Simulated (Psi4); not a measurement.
**SCAN/aug-cc-pVDZ (sweep point 4) run of CH4MgO (MgMe(OH))**

What is the energy change on altering one bond length of CH4MgO (MgMe(OH)) at SCAN/aug-cc-pVDZ (sweep point 4)? The job is set up through a Python script.

Program for the calculation: Psi4 1.11.

## (1) Starting point

CH4MgO: 7 atoms, total charge 0, spin state singlet. As SMILES, `[CH3][Mg][OH]`. The shape comes from GFN2-xTB, which is rough for such elements, and wasn't checked as a minimum.

Bond lengths: Mg1–C2 2.068 Å, Mg1–O6 1.695 Å, C2–H3 1.083 Å, C2–H4 1.083 Å, C2–H5 1.083 Å, O6–H7 0.950 Å. Angles: C2–Mg1–O6 131.5°, Mg1–C2–H3 107.7°, Mg1–C2–H4 109.4°, Mg1–C2–H5 110.2°, Mg1–O6–H7 177.1°, H3–C2–H4 109.6°, H3–C2–H5 110.0°, H4–C2–H5 109.9°.

## (2) The energy at SCAN/aug-cc-pVDZ (sweep point 4)

File ch4mgo.py:

```python
import psi4

psi4.set_memory('1600 MB')
psi4.set_num_threads(1)
psi4.set_output_file('run.log', False)

molecule = psi4.geometry("""
0 1
Mg    -0.631570     0.315190    -0.766610
C     -0.119410     0.091970     1.224780
H      0.955530    -0.028010     1.277280
H     -0.604080    -0.790690     1.624220
H     -0.422580     0.965470     1.789360
O      0.168850    -0.141090    -2.189090
H      0.653260    -0.412820    -2.959940
symmetry c1
""")

psi4.set_options({
    'puream': True,
    'scf_type': 'pk',
    'dft_radial_points': 99,
    'dft_spherical_points': 590,
})

E, wfn = psi4.energy('scan/aug-cc-pVDZ', return_wfn=True)
print(f'scan/aug-cc-pVDZ energy: {E:.10f} Eh')
```

Launch:

```sh
$ python ch4mgo.py
```

run.log:

```text
INFO     [psi4.driver.task_planner:259] PLANNING Atomic:  keywords={'DFT_RADIAL_POINTS': 99, 'DFT_SPHERICAL_POINTS': 590, 'PUREAM': 1, 'SCF_TYPE': 'PK', 'function_kwargs': {}}
INFO     [psi4.driver.driver:531] Compute energy(): method=scan, basis=aug-cc-pvdz, molecule=default, nre=83.94206118455418

    h
    h
    h

    -----------------------------------------------------------------------

    Memory:     1.5 GiB
    Threads:    1
                ecpint, einsums, f̶o̶r̶t̶e̶, gauxc, gcp, g̶d̶m̶a̶, geometric, g̶p̶u̶_̶d̶f̶c̶c̶,
                i̶n̶t̶e̶g̶r̶a̶t̶o̶r̶x̶x̶, i̶p̶i̶, libefp, m̶d̶i̶, m̶p̶2̶d̶, m̶r̶c̶c̶, ooo,
                o̶p̶e̶n̶f̶e̶r̶m̶i̶o̶n̶p̶s̶i̶4̶, pcmsolver, p̶s̶i̶4̶f̶o̶c̶k̶c̶i̶, p̶s̶i̶x̶a̶s̶,
                p̶y̶e̶i̶n̶s̶u̶m̶s̶, r̶e̶s̶p̶, s̶i̶m̶i̶n̶t̶, s̶n̶s̶m̶p̶2̶,
                v̶2̶r̶d̶m̶_̶c̶a̶s̶s̶c̶f̶

   => Loading Basis Set <=

    Name: AUG-CC-PVDZ
    Role: ORBITAL
    Keyword: BASIS

         ---------------------------------------------------------
                                   SCF
                              RKS Reference
                        1 Threads,   1525 MiB Core
         ---------------------------------------------------------

  ==> Geometry <==

    Molecular point group: c1
    Full point group: C1

    Geometry (in Angstrom), charge = 0, multiplicity = 1:

       Center              X                  Y                   Z               Mass
    ------------   -----------------  -----------------  -----------------  -----------------
         MG          -0.394229738262     0.205593620120    -0.106748781013    23.985041697000
         C            0.117930261738    -0.017626379880     1.884641218987    12.000000000000
[... 82 lines left out ...]
    Weights Tolerance      =       1.00E-15
[... 47 lines left out ...]
                        Total Energy        Delta E     RMS |[F,P]|
[... 1 line left out ...]
   @RKS iter SAD:  -314.88603450500483   -3.14886e+02   0.00000e+00
   @RKS iter   1:  -315.00572183352131   -1.19687e-01   1.18555e-02 DIIS/ADIIS
   @RKS iter   2:  -309.61534955570113    5.39037e+00   2.35534e-02 DIIS/ADIIS
   @RKS iter   3:  -315.59489420697173   -5.97954e+00   5.40287e-03 DIIS/ADIIS
   @RKS iter   4:  -315.71394510205249   -1.19051e-01   3.70156e-03 DIIS/ADIIS
   @RKS iter   5:  -315.79975919269151   -8.58141e-02   3.93627e-04 DIIS/ADIIS
   @RKS iter   6:  -315.80075580402070   -9.96611e-04   1.24545e-04 DIIS/ADIIS
   @RKS iter   7:  -315.80085486184316   -9.90578e-05   2.19424e-05 DIIS
   @RKS iter   8:  -315.80085860734977   -3.74551e-06   4.61470e-06 DIIS
   @RKS iter   9:  -315.80085877662214   -1.69272e-07   4.52409e-07 DIIS
  Energy and wave function converged.
[... 1 line left out ...]
  ==> Post-Iterations <==

   Electrons on quadrature grid:
      Ntotal   =   29.9999982113 ; deviation = -1.789e-06

    Orbital Energies [Eh]
    ---------------------

    Doubly Occupied:

       1A    -46.553897     2A    -18.897428     3A     -9.995103
       4A     -3.024967     5A     -1.757411     6A     -1.756567
       7A     -1.749764     8A     -0.880706     9A     -0.614310
      10A     -0.413887    11A     -0.341584    12A     -0.340581
      13A     -0.238614    14A     -0.238484    15A     -0.215375

    Virtual:

      16A     -0.065525    17A      0.001159    18A      0.008867
      19A      0.013790    20A      0.023164    21A      0.034235
      22A      0.048180    23A      0.053132    24A      0.059455
[... 27 lines of this table left out ...]
     106A      3.354812   107A      3.495430   108A      3.534830
     109A      4.008692

    Final Occupation by Irrep:
              A
    DOCC [    15 ]
    NA   [    15 ]
    NB   [    15 ]

  @RKS Final Energy:  -315.80085877662214

   => Energetics <=

    Nuclear Repulsion Energy =             83.9420611845541771
    One-Electron Energy =                -604.8109558592700523
    Two-Electron Energy =                 237.1375804499240303
    DFT Exchange-Correlation Energy =     -32.0695445518303046
    Empirical Dispersion Energy =           0.0000000000000000
    VV10 Nonlocal Energy =                  0.0000000000000000
    Total Energy =                       -315.8008587766221353

Computation Completed

Properties will be evaluated at   0.000000,   0.000000,   0.000000 [a0]

Properties computed using the SCF density matrix

 Multipole Moments:

 ------------------------------------------------------------------------------------
     Multipole            Electronic (a.u.)      Nuclear  (a.u.)        Total (a.u.)
 ------------------------------------------------------------------------------------

 L = 1.  Multiply by 2.5417464519 to convert [e a0] to [Debye]
 Dipole X            :         -2.3015636            1.4321060           -0.8694576
 Dipole Y            :          1.1142149           -0.6586856            0.4555294
 Dipole Z            :         -4.3589970            4.0882270           -0.2707700
 Magnitude           :                                                    1.0182239

 ------------------------------------------------------------------------------------

	total time  =         62 seconds =       1.03 minutes
```

The script printed:

```text
scan/aug-cc-pVDZ energy: -315.8008587766 Eh
```

Wall time 65 s (1 thread of Intel Xeon Platinum 8375C at 2.90GHz (Ice Lake), shared host); peak memory 0.7 GiB.

## (3) The distorted shape, same level

File ch4mgo.py:

```python
import psi4

psi4.set_memory('1600 MB')
psi4.set_num_threads(1)
psi4.core.set_output_file('run.log', False)

geom = psi4.geometry("""
0 1
Mg    -0.243855     1.021281    -1.086145
C      0.268305     0.798061     0.905245
H      1.343245     0.678081     0.957745
H     -0.604080    -0.790690     1.624220
H     -0.034865     1.671561     1.469825
O      0.556565     0.565001    -2.508625
H      1.040975     0.293271    -3.279475
units angstrom
symmetry c1
""")

psi4.set_options({
    'basis': 'aug-cc-pVDZ',
    'puream': True,
    'scf_type': 'pk',
    'dft_radial_points': 99,
    'dft_spherical_points': 590,
})

E, wfn = psi4.energy("SCAN", molecule=geom, return_wfn=True)
print(f'SCAN energy: {E:.10f} Eh')
```

Launch:

```sh
$ python ch4mgo.py
```

run.log:

```text
=> Loading Basis Set <=

    Name: AUG-CC-PVDZ
    Role: ORBITAL
    Keyword: BASIS

         ---------------------------------------------------------
                                   SCF
                              RKS Reference
                        1 Threads,   1525 MiB Core
         ---------------------------------------------------------

  ==> Geometry <==

    Molecular point group: c1
    Full point group: C1

    Geometry (in Angstrom), charge = 0, multiplicity = 1:

       Center              X                  Y                   Z               Mass
    ------------   -----------------  -----------------  -----------------  -----------------
         MG          -0.387253481931     0.218298498210    -0.112498256960    23.985041697000
         C            0.124906518069    -0.004921501790     1.878891743040    12.000000000000
         H            1.199846518069    -0.124901501790     1.931391743040     1.007825032230
         H           -0.747478481931    -1.593672501790     2.597866743040     1.007825032230
         H           -0.178263481931     0.868578498210     2.443471743040     1.007825032230
         O            0.413166518069    -0.237981501790    -1.534978256960    15.994914619570
         H            0.897576518069    -0.509711501790    -2.305828256960     1.007825032230

  Running in c1 symmetry.

  Rotational constants: A =      1.19817  B =      0.15746  C =      0.14854 [cm^-1]
  Rotational constants: A =  35920.24631  B =   4720.40957  C =   4453.22183 [MHz]
  Nuclear repulsion =   81.842250026818860

  Charge       = 0
  Multiplicity = 1
  Electrons    = 30
  Nalpha       = 15
  Nbeta        = 15

  ==> Algorithm <==

  SCF Algorithm Type is PK.
  DIIS enabled.
  MOM disabled.
  Fractional occupation disabled.
  Guess Type is SAD.
  Energy threshold   = 1.00e-06
  Density threshold  = 1.00e-06
  Integral threshold = 1.00e-12

  ==> Primary Basis <==

[... 51 lines left out ...]
    Weights Tolerance      =       1.00E-15
[... 47 lines left out ...]
                        Total Energy        Delta E     RMS |[F,P]|
[... 1 line left out ...]
   @RKS iter SAD:  -314.73522145090362   -3.14735e+02   0.00000e+00
   @RKS iter   1:  -314.65666374716528    7.85577e-02   1.25171e-02 ADIIS/DIIS
   @RKS iter   2:  -307.28880233401253    7.36786e+00   2.38473e-02 ADIIS/DIIS
   @RKS iter   3:  -315.33391340890398   -8.04511e+00   6.75558e-03 ADIIS/DIIS
   @RKS iter   4:  -315.36685934817240   -3.29459e-02   6.13233e-03 ADIIS/DIIS
   @RKS iter   5:  -315.66952592761277   -3.02667e-01   1.16932e-03 ADIIS/DIIS
   @RKS iter   6:  -315.67951466339201   -9.98874e-03   4.97790e-04 ADIIS/DIIS
   @RKS iter   7:  -315.68274038359698   -3.22572e-03   1.37528e-04 ADIIS/DIIS
   @RKS iter   8:  -315.68295515177095   -2.14768e-04   3.15058e-05 DIIS
   @RKS iter   9:  -315.68296451883629   -9.36707e-06   3.95810e-06 DIIS
   @RKS iter  10:  -315.68296471334111   -1.94505e-07   8.23624e-07 DIIS
  Energy and wave function converged.
[... 1 line left out ...]
  ==> Post-Iterations <==

   Electrons on quadrature grid:
      Ntotal   =   29.9999975033 ; deviation = -2.497e-06

    Orbital Energies [Eh]
    ---------------------

    Doubly Occupied:

       1A    -46.567396     2A    -18.903310     3A    -10.055611
       4A     -3.037834     5A     -1.770186     6A     -1.769429
       7A     -1.762515     8A     -0.886417     9A     -0.602974
      10A     -0.419979    11A     -0.359815    12A     -0.267580
      13A     -0.244655    14A     -0.243423    15A     -0.221091

    Virtual:

      16A     -0.088768    17A     -0.059229    18A      0.002883
      19A      0.007126    20A      0.017579    21A      0.022677
      22A      0.037116    23A      0.048013    24A      0.053724
[... 27 lines of this table left out ...]
     106A      3.347053   107A      3.486043   108A      3.526779
     109A      4.002295

    Final Occupation by Irrep:
              A
    DOCC [    15 ]
    NA   [    15 ]
    NB   [    15 ]

  @RKS Final Energy:  -315.68296471334111

   => Energetics <=

    Nuclear Repulsion Energy =             81.8422500268188600
    One-Electron Energy =                -600.2966258181918420
    Two-Electron Energy =                 234.6686973603543720
    DFT Exchange-Correlation Energy =     -31.8972862823224972
    Empirical Dispersion Energy =           0.0000000000000000
    VV10 Nonlocal Energy =                  0.0000000000000000
    Total Energy =                       -315.6829647133411072

Computation Completed

Properties will be evaluated at   0.000000,   0.000000,   0.000000 [a0]

Properties computed using the SCF density matrix

 Multipole Moments:

 ------------------------------------------------------------------------------------
     Multipole            Electronic (a.u.)      Nuclear  (a.u.)        Total (a.u.)
 ------------------------------------------------------------------------------------

 L = 1.  Multiply by 2.5417464519 to convert [e a0] to [Debye]
 Dipole X            :         -1.7956332            1.0949272           -0.7007060
 Dipole Y            :          2.1548673           -1.2727420            0.8821253
 Dipole Z            :         -4.9281181            4.3661126           -0.5620055
 Magnitude           :                                                    1.2589615

 ------------------------------------------------------------------------------------

	total time  =         63 seconds =       1.05 minutes
```

Standard output:

```text
SCAN energy: -315.6829647133 Eh
```

Run time: 65 s. Hardware: 1 thread of Intel Xeon Platinum 8375C at 2.90GHz (Ice Lake), shared host; peak memory 0.7 GiB.

## (4) Outcome

Level: SCAN/aug-cc-pVDZ (sweep point 4).

| quantity | value |
| --- | --- |
| first shape: total energy | -315.80086 Eh |
| first shape: dipole moment | 2.59 D |
| first shape: HOMO energy | -5.86 eV |
| first shape: LUMO energy | -1.78 eV |
| first shape: HOMO–LUMO gap | 4.08 eV |
| distorted shape: total energy | -315.68296 Eh |
| distorted shape: dipole moment | 3.20 D |
| distorted shape: HOMO energy | -6.02 eV |
| distorted shape: LUMO energy | -2.42 eV |
| distorted shape: HOMO–LUMO gap | 3.60 eV |
| energy change with the C2–H4 bond stretched from 1.083 to 1.950 Å | 3.208 eV |

One bond (distorted shape) is far stretched, which a spin-restricted single reference describes badly; a broken-symmetry solution may lie lower. With the C2–H4 bond stretched from 1.083 to 1.950 Å the energy rises by 3.21 eV (74 kcal/mol). The first shape isn't relaxed at this level, so the change isn't measured from a minimum. A restricted reference can't describe the breaking bond well at this length.
